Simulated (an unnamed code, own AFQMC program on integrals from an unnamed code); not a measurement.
C3H10GaN, singlet in def2-SVP, levels against AFQMC with the constraint released

```xyz
15

C     1.1463   -0.4262    1.8442
C     1.3218    0.2450    0.4838
Ga   -0.2917    0.2655   -0.6630
C    -1.7570   -1.0507   -0.6087
N    -0.4320    1.6146   -1.8791
H     2.0838   -0.4439    2.4256
H     0.8096   -1.4711    1.7461
H     0.3957    0.0906    2.4643
H     2.1138   -0.2681   -0.0918
H     1.6772    1.2830    0.6025
H    -2.2357   -1.0549    0.3837
H    -1.3745   -2.0686   -0.7861
H    -2.5302   -0.8377   -1.3617
H     0.2485    2.3556   -1.9958
H    -1.1974    1.7163   -2.5347
```

Basis def2-SVP. Noble-gas cores (and the filled d shells of Ga–Kr and In–Xe) are frozen. AFQMC by an in-house program on the Cholesky factors that the unnamed code writes for its CCSD(T) run. ph-AFQMC/CISD is guided by a CISD state made of CCSD amplitudes; releasing the constraint for a short imaginary time cuts its bias at the price of noise, slowly where states lie close. Uncertainties: one standard error, sampling alone. No spin–orbit coupling.

Determinant: RHF, the one that the program's search chose, which needn't be the lowest solution. The geometry is a PBE0/def2-SVP stationary point of this or a neighbouring charge and spin state.

No full CI on the walks' own integrals is used here. The released AFQMC energy serves as the reference, which it does only where one determinant dominates, the energy is flat over the last release times and near the phaseless one (40 meV or 2 meV an electron, half that with transition metals). On small molecules, where full CI could be run and the noise was under 10 meV, such values lay within 10 meV of it in 19 cases of 20, a flattering rate, since the rule was set on those same cases; what remains of the bias isn't in the error bar.

Cautions: no relativity below Rb; no spin-orbit coupling; inner d shell frozen; the released value is read at 0.90 1/Eh with a noise of 18 meV, more than in the cases checked (meV from the phaseless value at times in 1/Eh: -11 ± 17 at 0.21, 8 ± 13 at 0.42, 14 ± 18 at 0.63, 9 ± 18 at 0.90).

- T1 diagnostic: 0.0113
- weight of the determinant in the CISD state: 0.771
- size of the correlated space: 30 electrons in 120 orbitals

```tsv
level	correlation energy (eV)
MP2	-18.4720
CCSD	-20.1781
CCSD(T)	-20.7514
```

Q: Estimate where phaseless AFQMC with a CISD trial lies against CCSD(T) on the same integrals.

A: 2.07 ± 0.27 kcal/mol below CCSD(T).

Reference: AFQMC with the constraint released, correlation energy -20.832 ± 0.018 eV.

| level | E − E(reference) (kcal/mol) | share of correlation (%) |
| --- | --- | --- |
| CCSD(T) | 1.87 ± 0.42 | 99.61 |
| ph-AFQMC/CISD | -0.21 ± 0.50 | 100.04 |

Released energies are given only where the last usable release times agree within the noise; a slower fall can still hide under it.

Wall times with 15 atoms in the input: CCSD(T)/def2-SVP in the unnamed code, 2 s on one NVIDIA H100 GPU, with one thread of AMD EPYC 7R13 (Zen 3). The hosts and some GPUs were shared, so the times are rough. The unnamed code was a development build.
